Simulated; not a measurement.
in.yaml

```yaml
crystal:
  periodic: [false, false, false]
  atoms:
    - {symbol: B, position_ang: [0.000000, -0.095962, 0.458220]}
    - {symbol: Al, position_ang: [0.000000, -0.025390, -2.092804]}
    - {symbol: H, position_ang: [0.000000, 0.121353, 1.634585]}
basis:
  gaussian: {orbitals: 6-31G}
magnetization: {spin_polarized: false, initial_magnetization: 5}
correlation: {active_space: {ras: {orbitals: [1, 5, 12], electrons: 7, max_holes: 3, max_particles: 3}, fixed_orbitals: true}}
```

```sh
$ dft run in.yaml --threads 1 --pin off --events-out ev --progress --plain --max-ram 2393MiB
```

Problem. How does this run end?

Solution. Converged. The settings were drawn as a stress test.
```
296 factors; integrals over basis functions are off by at most 2.6e-4 eV
mean field evaluation 1: about -7259.5522 eV, gradient 9.3e0 eV
mean field evaluation 2: about -7259.5933 eV, gradient 9.3e0 eV
mean field evaluation 4: about -7261.5855 eV, gradient 1.7e0 eV
mean field evaluation 8: about -7261.7547 eV, gradient 5.2e-1 eV
mean field evaluation 16: about -7261.7830 eV, gradient 1.0e-4 eV
mean field evaluation 32: about -7261.7436 eV, gradient 2.4e-1 eV
mean field evaluation 64: about -7261.7404 eV, gradient 1.9e-2 eV
mean field evaluation 96: about -7261.7830 eV, gradient 6.0e-6 eV
mean field -7261.78304048 eV, -266.8656045242 hartree, gradient 6.0e-6 eV, S^2 8.750000; 6 other end points of the search recorded, 0 dependent functions left out
reference -7261.78304048 eV, -266.8656045242 hartree; 12, 7 occupied and 12, 17 virtual orbitals, 296 factors
state -7263.09450676 eV, -266.9138000212 hartree
Total energy: -7263.09450676 eV, -266.9138000212 hartree
```

Run time: the calculation behind this (3 atoms in its input) took 1.1 s on one thread of Arm Neoverse V2. The host was shared, so the time is rough. The program was a development build.
